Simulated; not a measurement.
The input, for the program:

```yaml
crystal:
  periodic: [false, false, false]
  atoms:
    - {symbol: B, position_ang: [0.000000, 0.000000, 1.051329]}
    - {symbol: Al, position_ang: [0.000000, 0.000000, -0.857484]}
    - {symbol: H, position_ang: [0.000000, 0.000000, 2.234417]}
    - {symbol: H, position_ang: [0.000000, 0.000000, -2.428262]}
basis:
  gaussian: {orbitals: 6-31G}
magnetization: {spin_polarized: true, initial_magnetization: 2}
hamiltonian: {xc: {name: wB97M-V}}
output: {orbitals: {seedname: orbitals}}
```

```sh
$ dft run in.yaml --threads 1 --pin off --events-out ev --progress --plain --max-ram 2393MiB
```

Log:

```
  # Of w^i u^j: cxij and so on, Table III.
  gx(w, u) = 1 - cx + cx01*u + cx10*w
  gss(w, u) = css00 + css04*u^4 + css10*w + css20*w^2 + css43*w^4*u^3
  gos(w, u) = cos00 + cos10*w + (cos20 + cos21*u)*w^2 + (cos60 + cos61*u)*w^6
      + integral(e_c_pw_mod_opposite_spin*gos(b97_w_opposite, b97_u_opposite)) + vv10(b, c)
328 factors; integrals over basis functions are off by at most 2.4e-4 eV
134 factors; integrals over basis functions are off by at most 4.5e-6 eV
mean field evaluation 1: about -7299.2417 eV, gradient 8.9e0 eV
mean field evaluation 2: about -7299.7425 eV, gradient 5.9e0 eV
mean field evaluation 4: about -7300.0486 eV, gradient 1.9e-1 eV
mean field evaluation 8: about -7300.0736 eV, gradient 2.9e-2 eV
mean field evaluation 16: about -7300.0737 eV, gradient 1.2e-5 eV
mean field -7300.07365873 eV, -268.2727587909 hartree, gradient 1.2e-5 eV, S^2 2.003101; 0 other end points of the search recorded, 0 dependent functions left out
reference -7300.07369841 eV, -268.2727602491 hartree; 11, 9 occupied and 15, 17 virtual orbitals, 328 factors
Total energy: -7300.07369841 eV, -268.2727602491 hartree
```

Ran on 1 thread of Arm Neoverse V2, shared host: 3.8 s wall, 0.16 GiB peak host memory.
